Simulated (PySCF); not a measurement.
# BH2O (SMILES B[O]) at NEVPT2(3,3)/STO-3G

What is the energy change on altering one bond length of BH2O at NEVPT2(3,3)/STO-3G? The job is set up through a Python script.

Program for the calculation: PySCF 2.14.0.

9 further runs of the same task are left out: 1 that didn't finish, 8 set aside as unsound or not needed.

**1. The structure to begin with**

The species is BH2O (4 atoms), meant as a doublet with charge 0. As SMILES, `B[O]`. The coordinates come from a PBE0-D4/def2-TZVP relaxation.

Bond lengths: B1–O2 1.281 Å, B1–H3 1.211 Å, B1–H4 1.211 Å. Angles: O2–B1–H3 119.9°, O2–B1–H4 119.9°, H3–B1–H4 120.2°.

**2. The energy at NEVPT2(3,3)/STO-3G**

File calc.py:

```python
import numpy
from pyscf import gto, scf, mp, mcscf, mrpt

mol = gto.Mole()
mol.atom = 'B -0.001100 -0.010300 -0.015100; O 1.025300 -0.340800 0.676900; H -1.052600 -0.587700 0.151600; H 0.083900 0.878500 -0.833600'
mol.verbose = 3
mol.charge = 0
mol.basis = 'sto-3g'
mol.max_memory = 1860
mol.spin = 1
mol.build()

mf = scf.ROHF(mol)
mf.conv_tol = 1e-10
mf.kernel()
if not mf.converged:
    mf = mf.newton().run(mf.mo_coeff, mf.mo_occ)

pt = mp.MP2(scf.addons.convert_to_uhf(mf)).run()
noons, natorbs = mcscf.addons.make_natural_orbitals(pt)
print('natural occupations', numpy.round(noons[:40], 4))
cas = mcscf.CASSCF(mf, 3, 3)
cas.fix_spin_(ss=0.75)
cas.natorb = True
cas.kernel(natorbs)
e_pt2 = mrpt.NEVPT(cas).kernel()
e_tot = cas.e_tot + e_pt2
print('E(%s) = %.9f' % ('NEVPT2', e_tot))
```

The run is started by

```console
$ OMP_NUM_THREADS=1 python calc.py
```

Log:

```text
converged SCF energy = -99.3825734653729
E(UMP2) = -99.4479209124934  E_corr = -0.065347447120518
E(SCS-UMP2) = -99.4519254356275  E_corr = -0.0693519702545526
natural occupations [2.     1.9999 1.999  1.9909 1.9881 1.9867 1.9802 1.0015 0.0217 0.0134
 0.0094 0.0092]
CASSCF energy = -99.3961186494196
CASCI E = -99.3961186494196  E(CI) = -3.51562436095635  S^2 = 0.7500000
Sr    (-1)',   E = -0.00138181839950
Si    (+1)',   E = -0.00328633922335
Sijrs (0)  ,   E = -0.02745811875720
Sijr  (+1) ,   E = -0.00356248948492
Srsi  (-1) ,   E = -0.00191123667440
Srs   (-2) ,   E = -0.00019840249497
Sij   (+2) ,   E = -0.00133805884694
Sir   (0)' ,   E = -0.02223099429550
Nevpt2 Energy = -0.061367458176786
E(NEVPT2) = -99.457486108
```

It took 0.82 s on 1 thread of Arm Neoverse V1, shared host; peak memory 0.12 GiB.

**3. The distorted shape, same level**

File job.py:

```python
import numpy
from pyscf import gto, scf, mp, mcscf, mrpt

mol = gto.M(
    atom=[
    ('B', (-0.822186, 0.254089, -0.568677)),
    ('O', (1.025300, -0.340800, 0.676900)),
    ('H', (-1.873686, -0.323311, -0.401977)),
    ('H', (-0.737186, 1.142889, -1.387177)),
],
    charge=0,
    max_memory=1860,
    spin=1,
    basis='sto-3g',
    verbose=4,
)

hf = scf.ROHF(mol)
hf.conv_tol = 1e-10
hf.kernel()
if not hf.converged:
    hf = hf.newton().run(hf.mo_coeff, hf.mo_occ)

pt = mp.MP2(scf.addons.convert_to_uhf(hf)).run()
noons, natorbs = mcscf.addons.make_natural_orbitals(pt)
print('natural occupations', numpy.round(noons[:40], 4))
cas = mcscf.CASSCF(hf, 3, 3)
cas.fix_spin_(ss=0.75)
cas.natorb = True
cas.kernel(natorbs)
e_pt2 = mrpt.NEVPT(cas).kernel()
e_tot = cas.e_tot + e_pt2
print('E = %.10f Eh' % e_tot)
```

The run is started by

```console
$ OMP_NUM_THREADS=1 python job.py
```

Log:

```text
PySCF version 2.14.0

[INPUT] num. atoms = 4
[INPUT] num. electrons = 15
[INPUT] charge = 0
[INPUT] spin (= nelec alpha-beta = 2S) = 1
[INPUT] symmetry False subgroup None
[INPUT] Mole.unit = angstrom
[INPUT] Symbol           X                Y                Z      unit          X                Y                Z       unit  Magmom
[INPUT]  1 B     -0.822186000000   0.254089000000  -0.568677000000 AA   -1.553706363452   0.480158621265  -1.074643783339 Bohr   0.0
[INPUT]  2 O      1.025300000000  -0.340800000000   0.676900000000 AA    1.937536195517  -0.644018663252   1.279155613718 Bohr   0.0
[INPUT]  3 H     -1.873686000000  -0.323311000000  -0.401977000000 AA   -3.540753383432  -0.610969243059  -0.759626438374 Bohr   0.0
[INPUT]  4 H     -0.737186000000   1.142889000000  -1.387177000000 AA   -1.393079642864   2.159747200778  -2.621384616296 Bohr   0.0

nuclear repulsion = 16.5365276343357
number of shells = 8
number of NR pGTOs = 36
number of NR cGTOs = 12
basis = sto-3g
ecp = {}

******** <class 'pyscf.scf.rohf.ROHF'> ********
method = ROHF
initial guess = minao
damping factor = 0
level_shift factor = 0
DIIS = <class 'pyscf.scf.diis.CDIIS'>
diis_start_cycle = 1
diis_space = 8
diis_damp = 0
SCF conv_tol = 1e-10
SCF conv_tol_grad = None
SCF max_cycles = 50
direct_scf = True
direct_scf_tol = 1e-13
num. doubly occ = 7  num. singly occ = 1
Set gradient conv threshold to 1e-05
init E= -98.3543657815453
  HOMO = -0.299281830667895  LUMO = 0.0748952556488975  gap/eV = 10.18188
cycle= 1 E= -98.785965009003  delta_E= -0.432  |g|= 0.608  |ddm|= 1.54

WARN: HOMO 0.406333508083275 >= LUMO 0.0862816889794227

cycle= 2 E= -97.0604292578626  delta_E= 1.73  |g|= 2.09  |ddm|= 2.26

WARN: HOMO 0.125714176543037 >= LUMO 0.114731338378739

cycle= 3 E= -99.1082808777675  delta_E= -2.05  |g|= 0.0991  |ddm|= 1.79
  HOMO = 0.0141118187002759  LUMO = 0.193698609486248  gap/eV = 4.88681
cycle= 4 E= -99.1217908852099  delta_E= -0.0135  |g|= 0.0515  |ddm|= 0.194
  HOMO = -0.0268944061796236  LUMO = 0.216372884466777  gap/eV = 6.61964
cycle= 5 E= -99.12538400202  delta_E= -0.00359  |g|= 0.0276  |ddm|= 0.151
  HOMO = -0.0203072076013401  LUMO = 0.209786395382667  gap/eV = 6.26117
cycle= 6 E= -99.1258752863029  delta_E= -0.000491  |g|= 0.0133  |ddm|= 0.046
  HOMO = -0.0250110014650479  LUMO = 0.210035459550926  gap/eV = 6.39594
cycle= 7 E= -99.1260017993052  delta_E= -0.000127  |g|= 0.00776  |ddm|= 0.0108
  HOMO = -0.0271127538051528  LUMO = 0.209764566734838  gap/eV = 6.44576
cycle= 8 E= -99.1260445352223  delta_E= -4.27e-05  |g|= 0.00263  |ddm|= 0.00895
  HOMO = -0.0280661710323701  LUMO = 0.209827141399144  gap/eV = 6.47341
cycle= 9 E= -99.1260512589237  delta_E= -6.72e-06  |g|= 0.000106  |ddm|= 0.00457
  HOMO = -0.0279344324955911  LUMO = 0.209796804783384  gap/eV = 6.46900
cycle= 10 E= -99.1260512701855  delta_E= -1.13e-08  |g|= 7.23e-05  |ddm|= 0.000202
  HOMO = -0.0279273796371294  LUMO = 0.209800673187604  gap/eV = 6.46891
cycle= 11 E= -99.1260512740945  delta_E= -3.91e-09  |g|= 2.71e-06  |ddm|= 0.000122
  HOMO = -0.0279285003457581  LUMO = 0.209800650123314  gap/eV = 6.46894
cycle= 12 E= -99.1260512741003  delta_E= -5.74e-12  |g|= 6.39e-07  |ddm|= 5.68e-06
  HOMO = -0.0279280282365334  LUMO = 0.209800725799303  gap/eV = 6.46893
Extra cycle  E= -99.1260512741005  delta_E= -2.42e-13  |g|= 3.41e-07  |ddm|= 1.38e-06
converged SCF energy = -99.1260512741005

******** <class 'pyscf.mp.ump2.UMP2'> ********
nocc = (np.int64(8), np.int64(7)), nmo = (12, 12)
E(UMP2) = -99.2159071128237  E_corr = -0.0898558387232355
E(SCS-UMP2) = -99.2310987205048  E_corr = -0.10504744640427
E_corr(same-spin) = -0.00320718468878358
E_corr(oppo-spin) = -0.086648654034452
natural occupations [2.     1.9999 1.9983 1.9972 1.9883 1.9874 1.8829 1.     0.1193 0.0104
 0.01   0.0063]

******** <class 'pyscf.mcscf.mc1step.CASSCF'> ********
CAS (2e+1e, 3o), ncore = 6, nvir = 3
max_cycle_macro = 50
max_cycle_micro = 4
conv_tol = 1e-07
conv_tol_grad = None
orbital rotation max_stepsize = 0.02
orbital rotation threshold for CI restart = 0.01
augmented hessian ah_max_cycle = 30
augmented hessian ah_conv_tol = 1e-12
augmented hessian ah_linear dependence = 1e-14
augmented hessian ah_level shift = 1e-08
augmented hessian ah_start_tol = 2.5
augmented hessian ah_start_cycle = 3
augmented hessian ah_grad_trust_region = 3
kf_trust_region = 3
kf_interval = 4
ci_response_space = 4
ci_grad_trust_region = 3
with_dep4 0
natorb = True
canonicalization = True
sorting_mo_energy = False
ao2mo_level = 2
internal_rotation = False
******** <class 'pyscf.fci.addons.SpinPenaltyFCISolver'> ********
max. cycles = 50
conv_tol = 1e-08
davidson only = True
linear dependence = 1e-12
level shift = 0.001
max iter space = 12
nroots = 1
pspace_size = 400
spin = None
CASCI E = -99.2397895216410  S^2 = 0.7500000
Set conv_tol_grad to 0.000316228
macro iter   1 (  9 JK    3 micro), CASSCF E = -99.2409099532737  dE = -1.12043163e-03  S^2 = 0.7500000
               |grad[o]|=0.044  |grad[c]|=0.000963  |ddm|=0.0104  |maxRot[o]|=0.0174
macro iter   2 (  3 JK    1 micro), CASSCF E = -99.2409099555485  dE = -2.27480257e-09  S^2 = 0.7500000
               |grad[o]|=3.28e-05  |grad[c]|=1.06e-05  |ddm|=1.33e-05  |maxRot[o]|=6.31e-05
1-step CASSCF converged in   2 macro ( 12 JK   4 micro) steps
CASSCF canonicalization
Natural occ [1.59269886 1.         0.40730114]
Natural orbital (expansion on meta-Lowdin AOs) in CAS space
               #1        #2        #3
0 B 1s          -0.00564   0.00000   0.00755
0 B 2s           0.34509  -0.00000  -0.37488
0 B 2px          0.46694   0.00223  -0.48948
0 B 2py         -0.15039   0.00288   0.15765
0 B 2pz          0.31485  -0.00193  -0.33005
1 O 1s           0.00100  -0.00000  -0.00127
1 O 2s          -0.02688   0.00000   0.06737
1 O 2px         -0.58310   0.54083  -0.54887
1 O 2py          0.18775   0.69782   0.17673
1 O 2pz         -0.39312  -0.46892  -0.37004
2 H 1s          -0.07273   0.01793   0.07764
3 H 1s          -0.07275  -0.01793   0.07765
<CAS-nat-orb|mo-hf>  7      7       -0.99115147
<CAS-nat-orb|mo-hf>  8      8        0.99999530
<CAS-nat-orb|mo-hf>  9      9       -0.99792101
CASSCF energy = -99.2409099555485
CASCI E = -99.2409099555485  E(CI) = -2.77000735025015  S^2 = 0.7500000

******** <class 'pyscf.mrpt.nevpt2.NEVPT'> ********
NEVPT2 (2e+1e, 3o), ncore = 6, nvir = 3
root = 0
Natural occ [1.59269886 1.         0.40730114]
Natural orbital (expansion on meta-Lowdin AOs) in CAS space
               #1        #2        #3
0 B 1s          -0.00564   0.00000   0.00755
0 B 2s           0.34509  -0.00000  -0.37488
0 B 2px          0.46694   0.00223  -0.48948
0 B 2py         -0.15039   0.00288   0.15765
0 B 2pz          0.31485  -0.00193  -0.33005
1 O 1s           0.00100  -0.00000  -0.00127
1 O 2s          -0.02688   0.00000   0.06737
1 O 2px         -0.58310   0.54083  -0.54887
1 O 2py          0.18775   0.69782   0.17673
1 O 2pz         -0.39312  -0.46892  -0.37004
2 H 1s          -0.07273   0.01793   0.07764
3 H 1s          -0.07275  -0.01793   0.07765
<CAS-nat-orb|mo-hf>  7      7       -0.99115147
<CAS-nat-orb|mo-hf>  8      8        0.99999530
<CAS-nat-orb|mo-hf>  9      9       -0.99792101
Sr    (-1)',   E = -0.00002236717376
Si    (+1)',   E = -0.00008889629336
Sijrs (0)  ,   E = -0.02171955189739
Sijr  (+1) ,   E = -0.00158956749911
Srsi  (-1) ,   E = -0.00178305201437
Srs   (-2) ,   E = -0.00006409979463
Sij   (+2) ,   E = -0.00049915787216
Sir   (0)' ,   E = -0.00178946626455
Nevpt2 Energy = -0.027556158809342
E = -99.2684661144 Eh
```

Wall time 0.88 s (1 thread of Arm Neoverse V1, shared host); peak memory 0.12 GiB.

**4. Summary of results**

At NEVPT2(3,3)/STO-3G:

| quantity | value |
| --- | --- |
| first shape: total energy | -99.45749 Eh |
| first shape: dipole moment (Hartree–Fock density) | 0.22 D |
| distorted shape: total energy | -99.26847 Eh |
| distorted shape: dipole moment (Hartree–Fock density) | 1.49 D |
| energy change with the B1–O2 bond stretched from 1.281 to 2.306 Å | 5.143 eV |

With the B1–O2 bond stretched from 1.281 to 2.306 Å the energy rises by 5.14 eV (119 kcal/mol). The first shape isn't relaxed at this level, so the change isn't measured from a minimum. The minimal basis adds a large error of its own. Mulliken charges (first shape) of the mean-field density run from -0.14 on O2 to +0.24 on B1; they depend strongly on the basis.
